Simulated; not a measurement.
Computed with an electronic-structure code on PBE0-D4/def2-TZVP structures; ΔE is electronic, products minus reactants. CCSD(T)/CBS adds triple-zeta CCSD(T) − MP2 to the extrapolated MP2 energy (def2 sets, frozen cores). This one scheme is used for every species. Double bonds are as drawn, so ΔE can hold a change between cis and trans. DFT in def2-TZVPP. One conformer a species, not always the lowest.

Consider the hydrogenolysis of a C–N bond: `C/N=C(\N)O` + H₂ → `C/N=C/O` + NH₃.

```json
{"level": "B97M-V", "ΔE (kJ/mol)": "-31.9"}
{"level": "ωB97M-V", "ΔE (kJ/mol)": "-29.6"}
{"level": "PBE0", "ΔE (kJ/mol)": "-31.1"}
{"level": "r2SCANh", "ΔE (kJ/mol)": "-24.9"}
{"level": "CAM-B3LYP", "ΔE (kJ/mol)": "-33.7"}
{"level": "RPA@PBE/def2-TZVPP", "ΔE (kJ/mol)": "-37.9"}
{"level": "HF/def2-QZVPP", "ΔE (kJ/mol)": "-44.8"}
{"level": "HF/CBS(def2)", "ΔE (kJ/mol)": "-44.8"}
```

Task: What does CCSD(T)/CBS give? (Best estimate.)

Result: The calculation gave: -36.3 kJ/mol. The listed levels differ from it by 4.4, 6.7, 5.2, 11.4, 2.6, -1.6, -8.5, -8.5 kJ/mol.

Largest T1 diagnostic among the species: 0.013.

The D4 term adds +8.6 kJ/mol with B3LYP and +4.5 kJ/mol with PBE0; it sums over pairs of atoms, weighted by their polarisabilities, and B3LYP, whose exchange is more repulsive, gets the larger term. At CCSD(T), def2-SVP lies +7.8 kJ/mol from the extrapolated value and def2-TZVPP −0.3 kJ/mol. Leaving LDA and LC-ωPBE aside and taking each functional with its dispersion term where it has one, the values, not all of them listed here, spread over 14.9 kJ/mol, from B2PLYP to revPBE-D4. LDA lies +21.3 kJ/mol from PBE without D4.

B3LYP here is the variant with VWN-RPA as its local correlation; programs differ in this.

CCSD(T)/CBS has its own doubt, a few kJ/mol and more with outer-core shells, so smaller differences from it don't rank the levels.

Wall-clock times of runs on species here (2 to 11 atoms): revPBE-D4/def2-TZVPP single point (4 runs), 0.1 to 2.5 s each on 2 to 4 threads; LC-wPBE/def2-TZVPP single point (3 runs), 0.75 to 2.6 s each on 2 to 4 threads; CCSD(T)/def2-QZVPP single point (2 runs), 0.15 to 10 s each on 2 threads; PBE0-D4/def2-TZVP vibrational analysis (4 runs), 0.15 s to 1.7 min each on 2 to 4 threads. They ran on various AMD EPYC and Intel Xeon processors (where recorded). Some hosts were shared, so the times are rough. The program was a development build.
